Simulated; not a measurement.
The group X on formyl-X is varied. All species are isolated molecules in the gas phase. One relaxed conformer stands for each flexible species; it need not be the lowest. Strings in code marks are SMILES.

Quantity: vertical ionisation energy (energy after one electron is removed minus that of the parent at the parent's geometry), in eV.

A: `CCC=O` (C–C–C–O torsion 124°)
B: `O=C[SiH3]`
C: `CC=O`
D: `COC=O` (C–O–C–O torsion 0°)
E: `O=CS` (O–C–S–H torsion 0°)

**Question.** Rank these by vertical ionisation energy (energy after one electron is removed minus that of the parent at the parent's geometry) (lowest first), as frozen-core MP2/cc-pVTZ // B3LYP-D3(BJ)/def2-TZVP gives it.

**Answer.** B (10.09 eV), A (10.43 eV), C (10.62 eV), E (10.93 eV), D (11.37 eV)
